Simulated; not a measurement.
Diatomic HCl, closed-shell singlet (the spin of the measured ground state).

```json
[
 {"level": "SVWN5/def2-TZVPP", "bond energy D_e (kJ/mol)": "503.2", "minus measured": "57.7"},
 {"level": "PBE/def2-TZVPP", "bond energy D_e (kJ/mol)": "444.7", "minus measured": "-0.8"},
 {"level": "r2SCAN/def2-TZVPP", "bond energy D_e (kJ/mol)": "443.7", "minus measured": "-1.8"},
 {"level": "B97M-V/def2-TZVPP", "bond energy D_e (kJ/mol)": "450.4", "minus measured": "4.9"},
 {"level": "B3LYP/def2-TZVPP", "bond energy D_e (kJ/mol)": "438.8", "minus measured": "-6.7"},
 {"level": "PBE0/def2-TZVPP", "bond energy D_e (kJ/mol)": "438.5", "minus measured": "-7.0"},
 {"level": "BHLYP/def2-TZVPP", "bond energy D_e (kJ/mol)": "426.5", "minus measured": "-19.0"},
 {"level": "CAM-B3LYP/def2-TZVPP", "bond energy D_e (kJ/mol)": "439.1", "minus measured": "-6.4"},
 {"level": "wB97X-V/def2-TZVPP", "bond energy D_e (kJ/mol)": "443.5", "minus measured": "-2.0"},
 {"level": "wB97M-V/def2-TZVPP", "bond energy D_e (kJ/mol)": "448.6", "minus measured": "3.1"},
 {"level": "B2PLYP/def2-TZVPP", "bond energy D_e (kJ/mol)": "437.9", "minus measured": "-7.6"},
 {"level": "CCSD/def2-TZVPP", "bond energy D_e (kJ/mol)": "432.3", "minus measured": "-13.2"},
 {"level": "CCSD/def2-QZVPP", "bond energy D_e (kJ/mol)": "438.6", "minus measured": "-6.9"},
 {"level": "CCSD(T)/def2-TZVPP", "bond energy D_e (kJ/mol)": "438.0", "minus measured": "-7.5"},
 {"level": "CCSD(T)/def2-QZVPP", "bond energy D_e (kJ/mol)": "444.9", "minus measured": "-0.6"},
 {"level": "CCSD(T)/CBS(def2-TZVPP, def2-QZVPP)", "bond energy D_e (kJ/mol)": "449.4", "minus measured": "3.9"}
]
```

Measured: 445.5 kJ/mol (measured D0 [from 0 K enthalpies of formation in NIST CCCBDB] plus the zero-point energy at CCSD(T)/CBS(aug-cc-pV(Q+d)Z, aug-cc-pV(5+d)Z); spin–orbit terms not removed).

The rows run from 426.5 (BHLYP/def2-TZVPP) to 503.2 kJ/mol (SVWN5/def2-TZVPP). From def2-TZVPP to def2-QZVPP CCSD(T) changes by 6.9. The 11 functionals in def2-TZVPP without D3 or D4 span 76.7, from BHLYP to SVWN5.

D_e counts from the fitted minimum to each atom's lowest state at the same level, without counterpoise. The singlet is restricted.

Frozen-core correlation. CBS: X⁻³ extrapolation of the correlation energy, Hartree–Fock from the larger set.

Programs: an electronic-structure code.
